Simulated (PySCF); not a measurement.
Atomic charges against the basis set

Species: 3-methyl-1,4-pentadiene, C6H10.
Geometry (PBE0-D3(BJ)/def2-SVP, Å), atoms numbered from 1 in this order:
```
atom  x, y, z in Å
C1     1.9049   -0.4865    1.4561
C2     0.8821   -0.8339    0.6738
C3     0.0232    0.0894   -0.1532
C4     0.4912    1.5401   -0.1541
C5    -1.4032   -0.0176    0.3208
C6    -2.4159   -0.5212   -0.3847
H7     2.4568   -1.2373    2.0275
H8     2.2372    0.5503    1.5572
H9     0.5934   -1.8909    0.6190
H10    0.0500   -0.2902   -1.1917
H11   -0.1467    2.1482   -0.8115
H12    0.4410    1.9761    0.8565
H13    1.5302    1.6237   -0.5073
H14   -1.5842    0.3501    1.3397
H15   -2.2697   -0.9009   -1.4016
H16   -3.4284   -0.5730    0.0242
```

PBE0 throughout (PySCF), one geometry, spherical d and f functions. Geometry: PBE0-D3(BJ)/def2-SVP, one conformer, isolated molecule. Atoms taken as equivalent share a column and are averaged. The first 7 of 9 kinds of atom are listed.

Mulliken charges (e):

```json
{"basis": "STO-3G", "functions": "40", "C1/C6": "-0.177", "C2/C5": "-0.076", "C3": "-0.068", "C4": "-0.228", "H7/H16": "+0.081", "H8/H15": "+0.078", "H9/H14": "+0.079"}
{"basis": "6-31G", "functions": "74", "C1/C6": "-0.363", "C2/C5": "-0.065", "C3": "-0.289", "C4": "-0.491", "H7/H16": "+0.157", "H8/H15": "+0.155", "H9/H14": "+0.163"}
{"basis": "6-31G*", "functions": "104", "C1/C6": "-0.401", "C2/C5": "-0.075", "C3": "-0.230", "C4": "-0.538", "H7/H16": "+0.170", "H8/H15": "+0.166", "H9/H14": "+0.166"}
{"basis": "def2-SVP", "functions": "134", "C1/C6": "-0.080", "C2/C5": "-0.069", "C3": "-0.107", "C4": "-0.035", "H7/H16": "+0.050", "H8/H15": "+0.043", "H9/H14": "+0.035"}
{"basis": "6-311+G(2d,p)", "functions": "222", "C1/C6": "-0.388", "C2/C5": "-0.057", "C3": "+0.426", "C4": "-0.790", "H7/H16": "+0.120", "H8/H15": "+0.114", "H9/H14": "+0.109"}
{"basis": "def2-TZVP", "functions": "246", "C1/C6": "-0.276", "C2/C5": "-0.160", "C3": "+0.085", "C4": "-0.419", "H7/H16": "+0.127", "H8/H15": "+0.125", "H9/H14": "+0.114"}
```

IAO charges (e):

```json
{"basis": "STO-3G", "functions": "40", "C1/C6": "-0.271", "C2/C5": "-0.132", "C3": "-0.135", "C4": "-0.387", "H7/H16": "+0.135", "H8/H15": "+0.128", "H9/H14": "+0.131"}
{"basis": "6-31G", "functions": "74", "C1/C6": "-0.328", "C2/C5": "-0.129", "C3": "-0.113", "C4": "-0.431", "H7/H16": "+0.152", "H8/H15": "+0.143", "H9/H14": "+0.144"}
{"basis": "6-31G*", "functions": "104", "C1/C6": "-0.317", "C2/C5": "-0.124", "C3": "-0.106", "C4": "-0.411", "H7/H16": "+0.147", "H8/H15": "+0.138", "H9/H14": "+0.138"}
{"basis": "def2-SVP", "functions": "134", "C1/C6": "-0.313", "C2/C5": "-0.121", "C3": "-0.107", "C4": "-0.400", "H7/H16": "+0.144", "H8/H15": "+0.135", "H9/H14": "+0.136"}
{"basis": "6-311+G(2d,p)", "functions": "222", "C1/C6": "-0.334", "C2/C5": "-0.128", "C3": "-0.109", "C4": "-0.423", "H7/H16": "+0.154", "H8/H15": "+0.144", "H9/H14": "+0.144"}
{"basis": "def2-TZVP", "functions": "246", "C1/C6": "-0.334", "C2/C5": "-0.128", "C3": "-0.109", "C4": "-0.423", "H7/H16": "+0.153", "H8/H15": "+0.144", "H9/H14": "+0.144"}
```

Hirshfeld charges (e):

| basis | functions | C1/C6 | C2/C5 | C3 | C4 | H7/H16 | H8/H15 | H9/H14 |
| --- | --- | --- | --- | --- | --- | --- | --- | --- |
| STO-3G | 40 | -0.071 | -0.028 | +0.029 | -0.039 | +0.026 | +0.024 | +0.022 |
| 6-31G | 74 | -0.110 | -0.036 | -0.004 | -0.099 | +0.044 | +0.040 | +0.041 |
| 6-31G* | 104 | -0.110 | -0.038 | -0.008 | -0.099 | +0.044 | +0.041 | +0.042 |
| def2-SVP | 134 | -0.108 | -0.034 | -0.015 | -0.112 | +0.045 | +0.041 | +0.041 |
| 6-311+G(2d,p) | 222 | -0.108 | -0.042 | -0.033 | -0.114 | +0.046 | +0.044 | +0.047 |
| def2-TZVP | 246 | -0.110 | -0.040 | -0.029 | -0.117 | +0.046 | +0.044 | +0.046 |

ESP-fitted charges (e):

| basis | functions | C1/C6 | C2/C5 | C3 | C4 | H7/H16 | H8/H15 | H9/H14 |
| --- | --- | --- | --- | --- | --- | --- | --- | --- |
| STO-3G | 40 | -0.291 | -0.122 | +0.297 | -0.539 | +0.117 | +0.113 | +0.087 |
| 6-31G | 74 | -0.435 | -0.218 | +0.388 | -0.557 | +0.184 | +0.174 | +0.151 |
| 6-31G* | 104 | -0.432 | -0.226 | +0.425 | -0.587 | +0.184 | +0.173 | +0.149 |
| def2-SVP | 134 | -0.405 | -0.228 | +0.422 | -0.534 | +0.174 | +0.163 | +0.143 |
| 6-311+G(2d,p) | 222 | -0.478 | -0.262 | +0.524 | -0.634 | +0.202 | +0.191 | +0.163 |
| def2-TZVP | 246 | -0.470 | -0.254 | +0.516 | -0.625 | +0.199 | +0.186 | +0.159 |

Some averages cover members that differ in this geometry, most widely: C2/C5, Mulliken in 6-311+G(2d,p) -0.122 to +0.007; C2/C5, ESP-fitted in def2-TZVP -0.314 to -0.195; C2/C5, ESP-fitted in 6-311+G(2d,p) -0.321 to -0.203; C2/C5, ESP-fitted in STO-3G -0.177 to -0.067 e.

Problem. Which scheme is steadiest as the basis changes?

Solution. Largest range over the bases for any column: IAO 0.06 e, Hirshfeld 0.08 e, ESP-fitted 0.23 e, Mulliken 0.76 e. IAO charges move least and Mulliken charges most, counted in e. Without the minimal STO-3G basis the ranges are IAO 0.03, Hirshfeld 0.03, ESP-fitted 0.14, Mulliken 0.76 e.

Problem. How much do the charges still move between the two largest bases, 6-311+G(2d,p) and def2-TZVP?

Solution. At most, over all atoms: Mulliken 0.371 e, IAO 0.001 e, Hirshfeld 0.004 e, ESP-fitted 0.009 e.

Problem. What do the same runs give for the total energy, the frontier levels and the dipole moment?

Solution. 
| basis | energy (Eh) | HOMO (eV) | LUMO (eV) | μ (D) |
| --- | --- | --- | --- | --- |
| STO-3G | -231.5003 | -5.47 | 3.27 | 0.18 |
| 6-31G | -234.2596 | -7.05 | 0.37 | 0.17 |
| 6-31G* | -234.3078 | -7.00 | 0.34 | 0.16 |
| def2-SVP | -234.1479 | -7.24 | 0.04 | 0.20 |
| 6-311+G(2d,p) | -234.3797 | -7.30 | -0.26 | 0.24 |
| def2-TZVP | -234.3970 | -7.29 | -0.16 | 0.23 |

Wall times with 16 atoms in the input: PBE0/STO-3G NMR shielding, 2.5 s; PBE0/6-31G NMR shielding, 4.8 s; PBE0/6-31G* NMR shielding, 10 s; PBE0/def2-SVP NMR shielding, 16 s; PBE0/6-311+G(2d,p) NMR shielding, 32 s; PBE0/def2-TZVP NMR shielding, 39 s. They ran on one thread (processor not recorded). The times give a sense of scale, and aren't a controlled comparison.
